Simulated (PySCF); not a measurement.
Unrelated species, one level of theory. The calculation used PySCF, TDDFT B3LYP/def2-SVPD, vertical, gas phase, core orbitals frozen in the response. Geometries: PBE0-D3(BJ)/def2-SVP; one conformer of each isolated species. Triplets are in the Tamm–Dancoff approximation. Relativistic effects are left out although some hold elements past zinc. Ions are computed without counter-ions or solvent.

Question: Rank by computed lowest singlet excitation energy, highest first.
A. `Brc1cn[nH]c1`
B. `[Ge]([Cl])([Cl])([Cl])[SH]`
C. `C=C(F)F`
D. `O=C([O-])/C=C/[O][GeH3]`
E. `ClC1=CCCC1`
F. `C(CCC)OC(=O)C`

Answer: C (6.96 eV), E (6.05 eV), F (5.88 eV), A (5.43 eV), B (4.54 eV), D (3.15 eV).

```
                  SMILES  S1 (eV)  f (S1)  LUMO (eV)  first f ≥ 0.01 (nm)  HOMO (eV)     S1 mainly
                 C=C(F)F     6.96   0.036       0.01                  178      -7.61  H→L+1 (100%)
              ClC1=CCCC1     6.05   0.004      -0.12                  197      -6.66   H→L+1 (94%)
             CCCCOC(C)=O     5.88   0.001      -0.03                  170      -7.74     H→L (97%)
            Brc1cn[nH]c1     5.43   0.000      -0.30                  208      -6.84   H→L+1 (97%)
[SH][Ge]([Cl])([Cl])[Cl]     4.54   0.007      -2.59                  212      -8.20     H→L (99%)
 O=C([O-])/C=C/[O][GeH3]     3.15   0.000       2.18                  373      -1.42     H→L (95%)
```

H and L stand for HOMO and LUMO.

Time and hardware: 6 timed runs behind this (TDDFT B3LYP/def2-SVPD; inputs of 6 to 20 atoms) needed 7.6 s to 5.2 min of wall time each (median 53 s), on one thread of AMD EPYC (where recorded). Some hosts were shared with other jobs, which can slow a run.
